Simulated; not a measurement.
**Appearance energy of a fragment ion: C3H8S → [C3H7]+ + HS + e⁻**

Species: C3H8S `CC(C)S`, singlet; [C3H7]+ `C[CH+]C`, singlet; HS, doublet. 

Shapes, held fixed at every level: PBE0-D4/def2-TZVP. Flexible molecules stand in one conformer, not always the lowest. Programs: an electronic-structure code. Electronic energies: no zero-point or thermal term.

```csv
level,kind,ΔE (eV),less CCSD(T)/CBS estimate
HF/def2-TZVPP,Hartree–Fock,+8.82,-2.04
B3LYP-D4/def2-TZVPP,global hybrid,+10.52,-0.34
BHLYP-D4/def2-TZVPP,global hybrid,+10.35,-0.51
r2SCAN0-D4/def2-TZVPP,global hybrid,+10.55,-0.31
wB97M-V/def2-TZVPP,range-separated hybrid,+10.60,-0.26
CCSD/def2-SVP,coupled cluster or CI,+10.36,-0.50
CCSD(T)/CBS estimate,coupled cluster or CI,+10.86,0.00
```

The highest level, CCSD(T)/CBS estimate, gives ΔE = +10.86 eV; the levels span +8.82 to +10.86. The column of differences is taken from that level and isn't an error. No measured value is set beside it here. Open shells run unrestricted unless RO is named. The CBS estimate extrapolates MP2 from def2-TZVPP and def2-QZVPP and adds CCSD(T) − MP2 in the triple-zeta set, cores frozen. The onset seen in experiment also holds zero-point changes and kinetic shifts.

Run times: 21 of the runs behind this (inputs of 2 to 12 atoms) needed 0.41 to 93 s of wall time each (median 2.4 s), on 2 to 4 threads of AMD EPYC 7R13 (where recorded). Some hosts were shared with other jobs. The program was a development build.
